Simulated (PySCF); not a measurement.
Compound: C5H11P.
SMILES with atom numbers: `[CH3:1][P:2]1[CH2:3][CH2:4][CH2:5][CH2:6]1`

Cartesian coordinates in Å at the GFN2-xTB level; atoms count from 1:
```
atom  x, y, z in Å
C1     2.1738   -0.1659   -0.2105
P2     0.9075   -0.0304    1.1396
C3    -0.3082   -1.3013    0.5032
C4    -1.1774   -0.6165   -0.5460
C5    -1.4598    0.7815   -0.0091
C6    -0.1183    1.3698    0.4224
H7     1.7141   -0.2151   -1.1960
H8     2.8355    0.6971   -0.1598
H9     2.7677   -1.0624   -0.0411
H10   -0.9221   -1.6252    1.3478
H11    0.2192   -2.1754    0.1186
H12   -0.6403   -0.5434   -1.4939
H13   -2.0996   -1.1730   -0.7222
H14   -1.9433    1.4128   -0.7566
H15   -2.1237    0.7051    0.8546
H16   -0.2474    2.1562    1.1677
H17    0.4152    1.7983   -0.4288
```

NICS is the negative of the GIAO shielding at a point without a nucleus: at the ring centre (0) and 1 Å above and below it (1); zz is the component along the ring normal. Level: GIAO PBE0/pcSseg-1 (PySCF, non-relativistic, gas phase) on the GFN2-xTB geometry, one conformer.

Ring bond lengths (Å), with Mayer bond orders in brackets: P2–C3 1.870 (0.97), C3–C4 1.525 (1.01), C4–C5 1.524 (1.02), C5–C6 1.527 (1.02), C6–P2 1.878 (0.95).

Give the NICS values of each ring in ppm.

```csv
ring,type,NICS(0),"NICS(1), two faces","NICS(1)zz, two faces",rms pucker (Å),"centre to ring atoms, mean (Å)"
P2–C3–C4–C5–C6,5-membered ring with P; formal bonds all single,-6.2,-4.8 / -4.2,-6.1 / -4.0,0.20,1.39
```

What can be read from them?

- P2–C3–C4–C5–C6: mean NICS(1)zz -5.0 ppm, shielded. C3, C4, C5, C6 have four or more neighbours, so the value isn't read as a sign of a π ring current.

Give the inner angles of the rings and the Hirshfeld charges of the ring atoms.

- P2–C3–C4–C5–C6: P2 91.2° (+0.133 e), C3 107.4° (-0.117 e), C4 106.0° (-0.072 e), C5 106.9° (-0.070 e), C6 107.5° (-0.117 e); sum 519.0° against 540° for a flat convex ring.

How shielded are the nuclei of the rings and their hydrogens (means over atoms taken as equivalent)?

```tsv
atoms	environment	σ isotropic (ppm)
P2	phosphine phosphorus	374.7
C3 (×2)	sp3 carbon bound to phosphorus	154.8
C4 (×2)	ring CH2 carbon	155.3
H10 (×4)	methylene hydrogen	30.17
H12 (×4)	methylene hydrogen	29.97
```

Run time: the PBE0/pcSseg-1 NMR shielding run behind this (17 atoms in its input) took 65 s of wall time on one thread (processor not recorded).
